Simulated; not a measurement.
Hydrogen shift through a shuttle

Start structure (C2H6FNO, singlet), relaxed at PBE0-D4/def2-TZVP:

| atom | x (Å) | y (Å) | z (Å) |
| --- | --- | --- | --- |
| H1 | 0.2174 | -0.4896 | 1.5579 |
| C2 | 0.4882 | -0.7590 | 0.5375 |
| C3 | -0.2565 | 0.1286 | -0.4161 |
| N4 | -0.7962 | -0.4586 | -1.4974 |
| O5 | -0.3614 | 1.3376 | -0.2413 |
| H6 | 0.2358 | 1.8755 | 1.1163 |
| F7 | 0.6130 | 2.0743 | 1.9724 |
| H8 | 1.5568 | -0.5597 | 0.4298 |
| H9 | 0.3044 | -1.8195 | 0.3664 |
| H10 | -1.2828 | 0.1150 | -2.1653 |
| H11 | -0.7187 | -1.4447 | -1.6601 |

The step: C₂H₅NO (CC(N)=O) + HF → C₂H₅NO (C=C(N)O) + HF; bonds formed: H1–F7, O5–H6; bonds broken: H1–C2, H6–F7. Program: an electronic-structure code. Basis: def2-TZVPP and def2-QZVPP. Cores are frozen in the correlated methods. Extrapolation: Hartree–Fock as exp(−7.88 √X), correlation as X^−2.97. Energies below are by CCSD(T) at an estimated basis limit (MP2 extrapolated from triple and quadruple zeta, plus CCSD(T) − MP2 in triple zeta).

(1) What are the electronic barrier and the energy of the step, from the start structure to the end structure? (An estimate is asked for; the value comes from the calculation.)

No T1 diagnostic of these runs exceeds 0.015.

## Answers

(1) Computed: Barrier 38.89 kcal/mol; step energy 29.16 kcal/mol (uphill); reverse barrier, their difference, 9.73 kcal/mol. Barrier and step energy count from the start structure, the reverse barrier from the end structure.

The saddle point: One imaginary mode of 1074i cm⁻¹.
```csv
pair,start (Å),saddle (Å),end (Å)
H1–F7,2.63,1.17,0.96
O5–H6,1.58,1.02,0.97
H1–C2,1.09,1.39,1.88
H6–F7,0.96,1.50,2.18
```

Zero-point energy (harmonic, PBE0-D4): ZPE is 54.64 kcal/mol at the start and 52.44 kcal/mol at the saddle, so the barrier goes from 38.89 to 36.70 kcal/mol.

For scale, one of the runs: CCSD(T)/def2-TZVPP, 239 basis functions (an equivalent command: `dft run in.yaml --threads 4`). Hardware: 4 CPU threads, shared host. Wall time 2.5 min; peak host memory 5 GiB.
